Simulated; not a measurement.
Program: an electronic-structure code.

The input (input.yaml):

```yaml
crystal:
  periodic: [false, false, false]
  atoms:
    - { symbol: B, position_ang: [0.0, 4.9e-05, -0.033447] }
    - { symbol: Cl, position_ang: [0.0, -3.3e-05, 1.719329] }
    - { symbol: H, position_ang: [1.061464, -1.3e-05, -0.592908] }
    - { symbol: H, position_ang: [-1.061465, -1.3e-05, -0.592908] }
    - { symbol: F, position_ang: [0.0, 1.0e-05, 4.329935] }
magnetization:
  spin_polarized: true
  initial_magnetization: 1
basis:
  gaussian: { orbitals: def2-SVP }
hamiltonian:
  xc: b3lyp
neb:
  order_check: false
  images: 5
  f_tol: 0.5
  max_iterations: 8
  final_atoms:
    - { symbol: B, position: [-0.09213422, 0.00016513, 0.27202205] }
    - { symbol: Cl, position: [-1.02900357, 0.00342978, 1.75149383] }
    - { symbol: H, position: [1.10014762, -0.00096689, 0.36109689] }
    - { symbol: H, position: [-0.71321992, -0.00099681, -0.75392004] }
    - { symbol: F, position: [0.7342091, -0.00163122, 3.19930827] }
  initial_path: idpp
```

Run as:

```bash
$ dft run input.yaml --threads 1 --pin off --max-ram 2048MiB --backend cpu --events-out ev --progress --plain --runs-dir out
```

Q: What happens when this is run?

A: The program refused the input.

```
Error: 5 input errors — fix all and re-run
  1. invalid value for `neb.final_atoms`: atom 0 takes position alone, and under basis.gaussian position_ang alone
  2. invalid value for `neb.final_atoms`: atom 1 takes position alone, and under basis.gaussian position_ang alone
  3. invalid value for `neb.final_atoms`: atom 2 takes position alone, and under basis.gaussian position_ang alone
  4. invalid value for `neb.final_atoms`: atom 3 takes position alone, and under basis.gaussian position_ang alone
  5. invalid value for `neb.final_atoms`: atom 4 takes position alone, and under basis.gaussian position_ang alone
```

Timing: the B3LYP/def2-SVP path search behind this (5 atoms in its input) lasted 0.08 s of wall time on one thread of AMD EPYC 7R43 (Zen 3). The host was shared, so the time is rough. The program was a development build.
